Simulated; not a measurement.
By hand: cohesive energy of Lu (hcp, P6₃/mmc) (energy to part it into free atoms)

Consider the cohesive energy of Lu (hcp, P6₃/mmc) (energy to part it into free atoms). Reaction: Lu (hcp) → Lu (atom). The value is per atom of the solid.

An isolated Lu atom (doublet) in a box of 11 × 11 × 12 Å.

Setting: static, neutral cells (PAW) whose structures rest at the PBE level. The program runs with its PAW set soft_1. Other levels take these structures. The lattices are those relaxed with PBE, so at other levels the solids can be strained. A dispersion term (D3(BJ), or D4 for r2SCAN) was computed beside these levels and is taken off wherever the name lacks it. Space groups of crystals are read within 0.01 Å. Spin-orbit coupling is left out.

Total energies of the cells in eV, at zero smearing width. They compare only within one column; the weights balance every element.

```
cell       atoms  weight        r2SCAN
---------  -----  ------  ------------
Lu (hcp)       2      −1  -29488.53969
Lu (atom)      1      +2  -14739.97698
```

r2SCAN: − (-29488.53969) + 2 × (-14739.97698) = 8.586 eV; dividing by 2 atoms gives 4.29 eV/atom.
